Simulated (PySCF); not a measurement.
# [PH2]− (phosphanide) at 6 levels

We compute a comparison of 6 runs (M06-2X/6-31G*, SVWN5/6-31G*, wB97X-V/6-31G*, NEVPT2(2,2)/6-31G*, CISD/6-31G*, FCI/6-31G*) of [PH2]− (phosphanide). Input form: a Python script.

The results are computed with PySCF 2.14.0.

2 further runs of the same task are left out: 2 set aside as unsound or not needed.

## 1. Starting point

[PH2]− has 3 atoms, charge -1, and is taken as a singlet. As SMILES, `[PH2-]`. The P1–H3 distance was set to 2.018 Å, away from the relaxed value. At this shape a bond of the SMILES string is far longer than usual.

Bond lengths: P1–H2 1.345 Å. A long bond or contact: P1–H3 2.018 Å.

## 2. The energy at M06-2X/6-31G(d) (spherical functions) (run 1)

File input.py:

```python
from pyscf import gto, dft

molecule = gto.Mole()
molecule.atom = 'P 1.050656 -0.092036 0.572680; H 0.657326 1.191764 0.492760; H -0.604500 -0.696650 -0.410180'
molecule.verbose = 3
molecule.basis = '6-31g*'
molecule.max_memory = 1860
molecule.charge = -1
molecule.spin = 0
molecule.build()

mf = dft.RKS(molecule, xc='m06-2x')
mf.conv_tol = 1e-10
mf.grids.level = 5
mf.kernel()
if not mf.converged:
    mf = mf.newton().run(mf.mo_coeff, mf.mo_occ)

e_final = mf.e_tot
print('E = %.10f Eh' % e_final)
```

Started as:

```sh
OMP_NUM_THREADS=1 python input.py
```

Standard output:

```text
converged SCF energy = -342.420849501928
E = -342.4208495019 Eh
```

It took 2.2 s on 1 thread of Arm Neoverse V2, shared host; peak memory 0.18 GiB.

## 3. The energy at SVWN5/6-31G(d) (spherical functions) (run 2)

File calc.py:

```python
from pyscf import gto, dft

molecule = gto.Mole()
molecule.atom = [
    ('P', (1.050656, -0.092036, 0.572680)),
    ('H', (0.657326, 1.191764, 0.492760)),
    ('H', (-0.604500, -0.696650, -0.410180)),
]
molecule.charge = -1
molecule.verbose = 4
molecule.basis = '6-31g*'
molecule.max_memory = 1860
molecule.build()

ks = dft.RKS(molecule)
ks.xc = 'svwn'
ks.conv_tol = 1e-10
ks.grids.level = 5
ks.kernel()
if not ks.converged:
    ks = ks.newton().run(ks.mo_coeff, ks.mo_occ)

etot = ks.e_tot
print('Final energy', etot)
```

Started as:

```sh
OMP_NUM_THREADS=1 python calc.py
```

Standard output:

```text
PySCF version 2.14.0

[... 73 lines left out ...]
converged SCF energy = -341.16522363871
Final energy -341.1652236387105
```

Wall time 1.3 s (1 thread of Arm Neoverse V2, shared host); peak memory 0.14 GiB.

## 4. The energy at wB97X-V/6-31G(d) (spherical functions) (run 3)

File job.py:

```python
from pyscf import gto, dft

mol = gto.M(
    atom='P 1.050656 -0.092036 0.572680; H 0.657326 1.191764 0.492760; H -0.604500 -0.696650 -0.410180',
    basis='6-31g*',
    max_memory=1860,
    spin=0,
    charge=-1,
    verbose=3,
)

mf = dft.RKS(mol, xc='wb97x-v')
mf.nlcgrids.level = 1
mf.grids.level = 5
mf.conv_tol = 1e-10
mf.kernel()
if not mf.converged:
    mf = mf.newton().run(mf.mo_coeff, mf.mo_occ)

e_tot = mf.e_tot
print('Final energy', e_tot)
```

Started as:

```sh
OMP_NUM_THREADS=1 python job.py
```

Standard output:

```text
converged SCF energy = -342.393175946167
Final energy -342.3931759461666
```

Run time: 6.3 s. Hardware: 1 thread of Arm Neoverse V2, shared host; peak memory 0.18 GiB.

Runs 4 to 5 aren't shown in full; the table further down has their settings and results.

## 5. The energy at FCI/6-31G(d) (spherical functions) (run 6)

File input.xyz:

```xyz
3

P      1.050656    -0.092036     0.572680
H      0.657326     1.191764     0.492760
H     -0.604500    -0.696650    -0.410180
```

File input.py:

```python
from pyscf import gto, mcscf

mol = gto.Mole()
mol.atom = 'input.xyz'
mol.spin = 0
mol.verbose = 3
mol.basis = '6-31g*'
mol.charge = -1
mol.max_memory = 1860
mol.build()

mf = mol.RHF()
mf.conv_tol = 1e-10
mf.kernel()
if not mf.converged:
    mf = mf.newton().run(mf.mo_coeff, mf.mo_occ)

cas = mcscf.CASCI(mf, mf.mo_coeff.shape[-1] - 5, (mol.nelec[0] - 5, mol.nelec[1] - 5))  # full CI above the frozen core
cas.fix_spin_(ss=0.0)
cas.kernel()
energy = cas.e_tot
print('E(%s) = %.9f' % ('FCI', energy))
```

Started as:

```sh
OMP_NUM_THREADS=1 python input.py
```

Standard output:

```text
converged SCF energy = -341.77938840115
CASCI E = -341.916911976631  E(CI) = -11.0766344560640  S^2 = 0.0000000
E(FCI) = -341.916911977
```

Run time: 5.6 min. Hardware: 1 thread of Arm Neoverse V2, shared host; peak memory 1.4 GiB.

## 6. All runs side by side

```
run                                     level  nlc grid  integration grid  energy (Eh)  HOMO energy (eV)  LUMO energy (eV)  HOMO–LUMO gap (eV)  wall time
  1       M06-2X/6-31G* (spherical functions)         –                 5  -342.420850              0.52              6.25                5.73      2.2 s
  2        SVWN5/6-31G* (spherical functions)         –                 5  -341.165224              2.59              4.46                1.87      1.3 s
  3      wB97X-V/6-31G* (spherical functions)         1                 5  -342.393176             -0.86              7.54                8.41      6.3 s
  4  NEVPT2(2,2)/6-31G* (spherical functions)         –                 –  -341.900911             -1.09              8.74                9.83     0.81 s
  5         CISD/6-31G* (spherical functions)         –                 –  -341.905106             -1.09              8.74                9.83     0.56 s
  6          FCI/6-31G* (spherical functions)         –                 –  -341.916912             -1.09              8.74                9.83    5.6 min
```

## 7. Results

```
                                                    quantity          value
                                         run 6: total energy  -341.91691 Eh
                  run 6: HOMO energy (Hartree–Fock orbitals)       -1.09 eV
                  run 6: LUMO energy (Hartree–Fock orbitals)        8.74 eV
run 6: HOMO–LUMO gap (to an unbound level, set by the basis)        9.83 eV
          run 6: correlation energy (5 core orbitals frozen)     -137.5 mEh
```

Against full CI in this basis: CISD +11.8 mEh. Over runs 1, 2, 3 the HOMO–LUMO gap runs from 1.87 eV (SVWN5/6-31G*) to 8.41 eV (wB97X-V/6-31G*). The empty levels of an anion lie above zero and hang on the basis. Totals of different functionals can't be ranked against each other. In runs 1, 2 the HOMO lies above zero, so the outermost electron may be held by the basis alone. All runs together took 5.8 min, the longest 5.6 min.
